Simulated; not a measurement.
**BeSe⁺, quartet: reading a ladder of total energies**

Geometry: a point of a stretch scan, not a stationary point.

```json
{"atom": "Se", "x (Å)": "0.0000", "y (Å)": "0.0000", "z (Å)": "0.0000"}
{"atom": "Be", "x (Å)": "0.0000", "y (Å)": "0.0000", "z (Å)": "4.2810"}
```

Basis cc-pVDZ. Only valence electrons are correlated (noble-gas cores and the filled d shells of p-block atoms frozen), which leaves 7 electrons in 26 orbitals. R marks a restricted (for open shells ROHF) determinant. No spin–orbit coupling is included, and no scalar relativity.

Full CI is exact within this basis and frozen core; it isn't the basis-set limit.

Runs differ by some tens of microhartree through their thresholds and, for an open shell, their frozen cores, so steps under 0.03 kcal/mol mean nothing.

| level | total energy (hartree) |
| --- | --- |
| RHF | -2414.080242 |
| RMP2 | -2414.158182 |
| RCCSD | -2414.180120 |
| RCCSD(T) | -2414.183751 |
| RCCSDT | -2414.184551 |
| RCCSDT(Q) | -2414.184896 |
| full CI | -2414.184861 |

Task: What is the correlation energy at full CI, and what share of it do RMP2 and RCCSD recover?

Result: E(corr) = -2414.184861 − (-2414.080242) = -0.104619 hartree = -2.847 eV. RMP2: -0.077940 / -0.104619 = 74.50 %. RCCSD: -0.099878 / -0.104619 = 95.47 %.

Task: By how many kcal/mol does RCCSD(T) miss full CI (1 hartree = 627.509 kcal/mol), and which steps make up the rest?

Result: -2414.183751 − (-2414.184861) = 0.001110 hartree = 0.70 kcal/mol. Steps: RCCSDT − RCCSD(T) = -0.50, RCCSDT(Q) − RCCSDT = -0.22, full CI − RCCSDT(Q) = 0.02 kcal/mol. That is within 1 kcal/mol of the reference in this basis, which itself misses far more of the correlation at the basis-set limit.

Cost: 21 timed runs behind this (inputs of 2 atoms) took 1 s to 2.4 min of wall time each (median 4.2 s), on one thread of AMD EPYC 7B13. Among them: CCSD(T)/cc-pVDZ (2 runs), 6 to 6.5 s each; CCSDT(Q)/cc-pVDZ (2 runs), 10 s each. Launch command: `dft run in.yaml --threads 1 --pin off --events-out ev --progress --plain --max-ram 2393MiB`. Each time covers all that its run computed. The hosts were shared with other jobs. The program was a development build.
